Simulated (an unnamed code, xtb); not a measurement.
**COS2: 3 structures ranked**

3 gas-phase structures of COS2, found in a search over its isomers (lower ones may exist). Each was relaxed with GFN2-xTB:

A. `S=C1OS1`, a singlet
B. `O=C1SS1`, a singlet
C. `O=S=C=S`, a singlet

Q: Make a reasoned guess at their ranking by r2SCAN-D4/def2-SVP single-point energy.

A: Calculated order at r2SCAN-D4/def2-SVP: B (0.0), A (33.2), C (46.4) kcal/mol.

Energies above the lowest of each column, in kcal/mol; the last columns are at PBE0-D4/def2-TZVP geometries and were run for some of them only (a dash: not run or not comparable):

```
structure  GFN2-xTB  HF/STO-3G  r2SCAN-D4/def2-SVP  PBE0-D4/def2-TZVP  CCSD(T)/def2-TZVPP
        B       0.0        0.0                 0.0                0.0                 0.0
        A      32.8       29.1                33.2               34.8                32.0
        C      49.4      123.3                46.4                  –                   –
```

Every level run on B puts it lowest or level with the lowest. Some further structures that were screened fall inside this span and aren't listed. Frequencies (PBE0-D4/def2-TZVP) were run for A, B alone.

Programs: unnamed code, xtb 6.7.1.

Wall time of the runs with 4 atoms in the input: unnamed code (12 runs), 0.08 to 39 s each. They ran on 2 threads of Arm Neoverse V2. The times give a sense of scale. The hosts were shared with other jobs. The unnamed code was a development build.
